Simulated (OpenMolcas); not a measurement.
# One shape, several levels: AlF2 (SMILES [F][Al][F])

Aim: a comparison of 3 runs (ROHF/STO-3G, U-r2SCAN/STO-3G, UPBE0/STO-3G) of AlF2. 

The results are computed with OpenMolcas 26.06.

## 1. The structure to begin with

The species is AlF2 (3 atoms), meant as a doublet with charge 0. SMILES: `[F][Al][F]`. The F1–Al2 distance was set to 3.293 Å, away from the relaxed value. At this shape the atoms don't form one bonded unit as the SMILES string has it.

Bond lengths: Al2–F3 1.647 Å.

## 2. The energy at ROHF/STO-3G (run 1)

step1.input

```
>>> EXPORT MOLCAS_PRINT=2

&GATEWAY
  BasLib=$CurrDir
  Coord
  3
  bohr
  F      1.27991150    -5.66502854     0.05215644
  Al     0.73453654     0.52043057     0.46336085
  F     -1.76216961     1.92941037    -0.74606387
  Basis=STO-3G
  Group=NoSym

&SEWARD

&SCF
  UHF
  Spin=2
  Scramble=0.25
  PrOrbitals=1 1

&RASSCF
  FileOrb=$Project.UnaOrb
  Spin=2
  Nactel=1 0 0
  Inactive=15
  Ras2=1
  OutOrbitals=Canonical
  OrbListing=Nothing
```

The basis set STO-3G is read from a file made from the Basis Set Exchange's data (not shown).

The run is started by

```bash
$ export MOLCAS_MEM=1860
$ pymolcas step1.input > step1.log
```

The program printed:

```text
--- Start Module: gateway ---
[...]
--- Stop Module: gateway /rc=_RC_ALL_IS_WELL_ ---
[...]
      Basis functions           19
[...]
--- Start Module: scf ---
[...]
       Convergence after  34 Iterations
[...]
::    Total SCF energy                               -435.0287824462
[...]
      Total spin, S                                     0.5000086451
[...]
--- Stop Module: scf /rc=_RC_ALL_IS_WELL_ ---
--- Start Module: rasscf ---
[...]
      Number of active orbitals                  1
[...]
      Spin quantum number                      0.5
[...]
      Active orbitals                            1
[...]
      Number of CSFs                             1
[...]
      Number of root(s) required                 1
[...]
      Convergence after  5 iterations
[...]
      printout of CI-coefficients larger than  0.05 for root  1
      energy=    -435.028780
      conf/sym  1     Coeff  Weight
             1  u   1.00000 1.00000
      Natural orbitals and occupation numbers for root  1
      sym 1:   1.000000
      ************************************************************************************************************************
      *                                                    Final results                                                     *
[...]
::    RASSCF root number  1 Total energy:   -435.02878033
[...]
      Total electronic charge=   31.000000
      Total            charge=   -0.000000
[...]
      Dipole Moment (debye):
      Origin of the operator (angstrom)=    0.0868   -0.4636   -0.0055
                   X=  1.0252E+00               Y= -5.9245E-01               Z=  4.9547E-01           Total=  1.2835E+00
      Quadrupole Moment (debye*angstrom):
[...]
--- Stop Module: rasscf /rc=_RC_ALL_IS_WELL_ ---
[...]
```

Run time: 2.5 s. Hardware: 1 thread of Arm Neoverse V2, shared host; peak memory 0.37 GiB.

## 3. A single-point energy at U-r2SCAN/STO-3G (run 2)

calc.input

```
>>> EXPORT MOLCAS_PRINT=2

&GATEWAY
 BasLib = $CurrDir
 Coord
 3
 bohr
 F      1.27991150    -5.66502854     0.05215644
 Al     0.73453654     0.52043057     0.46336085
 F     -1.76216961     1.92941037    -0.74606387
 Basis = STO-3G
 Group = NoSym

&SEWARD
 GridInput
 Grid=UltraFine
 End of Grid

&SCF
 UHF
 Spin = 2
 KSDFT = 2
 1.0 MGGA_X_R2SCAN
 1.0 MGGA_C_R2SCAN
 Thresholds = 1e-10 1e-07 1e-07 1e-05
 PrOrbitals = 1 1
```

The basis set STO-3G is read from a file made from the Basis Set Exchange's data (not shown).

The run is started by

```bash
$ export MOLCAS_MEM=1860
$ pymolcas calc.input > calc.log
```

The program printed:

```text
--- Start Module: gateway ---
[...]
--- Stop Module: gateway /rc=_RC_ALL_IS_WELL_ ---
--- Start Module: seward ---
[...]
      Basis functions           19
--- Stop Module: seward /rc=_RC_ALL_IS_WELL_ ---
--- Start Module: scf ---
[...]
       Convergence after  38 Iterations
[...]
::    Total KS-DFT energy                            -436.0841104580
[...]
      Total spin, S                                     0.5001923516
[...]
      Total electronic charge=   31.000000
      Total            charge=   -0.000000
[...]
      Dipole Moment (debye):
      Origin of the operator (angstrom)=    0.0868   -0.4636   -0.0055
                   X=  3.5614E-01               Y=  7.5471E-01               Z=  2.8234E-01           Total=  8.8098E-01
      Quadrupole Moment (debye*angstrom):
[...]
--- Stop Module: scf /rc=_RC_ALL_IS_WELL_ ---
[...]
```

It took 11 s on 1 thread of Arm Neoverse V2, shared host; peak memory 0.37 GiB.

## 4. The energy at UPBE0/STO-3G (run 3)

calc.inp

```
>>> EXPORT MOLCAS_PRINT=2

&GATEWAY
 BasLib=$CurrDir
 Coord
 3
 bohr
 F      1.27991150    -5.66502854     0.05215644
 Al     0.73453654     0.52043057     0.46336085
 F     -1.76216961     1.92941037    -0.74606387
 Basis=STO-3G
 Group=NoSym

&SEWARD
 GridInput
 Grid=UltraFine
 End of Grid

&SCF
 UHF
 Spin=2
 KSDFT=PBE0
 Thresholds=1e-10 1e-07 1e-07 1e-05
 PrOrbitals=1 1
```

The basis set STO-3G is read from a file made from the Basis Set Exchange's data (not shown).

The run is started by

```bash
$ export MOLCAS_MEM=1860
$ pymolcas calc.inp > calc.log
```

The program printed:

```text
--- Start Module: gateway ---
[...]
--- Stop Module: gateway /rc=_RC_ALL_IS_WELL_ ---
--- Start Module: seward ---
[...]
      Basis functions           19
--- Stop Module: seward /rc=_RC_ALL_IS_WELL_ ---
--- Start Module: scf ---
[...]
       Convergence after  24 Iterations
[...]
::    Total KS-DFT energy                            -435.8924106533
[...]
      Total spin, S                                     0.5001108424
[...]
      Total electronic charge=   31.000000
      Total            charge=   -0.000000
[...]
      Dipole Moment (debye):
      Origin of the operator (angstrom)=    0.0868   -0.4636   -0.0055
                   X=  5.1452E-01               Y=  9.4552E-02               Z=  2.9347E-01           Total=  5.9983E-01
      Quadrupole Moment (debye*angstrom):
[...]
--- Stop Module: scf /rc=_RC_ALL_IS_WELL_ ---
[...]
```

Run time: 5.7 s. Hardware: 1 thread of Arm Neoverse V2, shared host; peak memory 0.37 GiB.

## 5. All runs side by side

| run | level | scramble | integration grid | SCF convergence threshold | energy (Eh) | dipole moment (D) | wall time |
| --- | --- | --- | --- | --- | --- | --- | --- |
| 1 | ROHF/STO-3G | 0.25 | – | – | -435.028780 | 1.28 | 2.5 s |
| 2 | U-r2SCAN/STO-3G | – | UltraFine | 1e-10 | -436.084110 | 0.88 | 11 s |
| 3 | UPBE0/STO-3G | – | UltraFine | 1e-10 | -435.892411 | 0.60 | 5.7 s |

## 6. Results

| quantity | value |
| --- | --- |
| run 3: total energy | -435.89241 Eh |
| run 3: dipole moment | 0.60 D |
| run 3: HOMO energy (highest over α and β) | -1.96 eV |
| run 3: LUMO energy (lowest over α and β) | 0.95 eV |
| run 3: ⟨S²⟩ | 0.750 |

What this shows: The dipole moment runs from 0.60 D (UPBE0/STO-3G) to 1.28 D (ROHF/STO-3G). Totals of different functionals can't be ranked against each other. In runs 1, 2, 3 the basis is minimal, so dipoles, gaps and forces are rough. All runs together took 19 s, the longest 11 s.
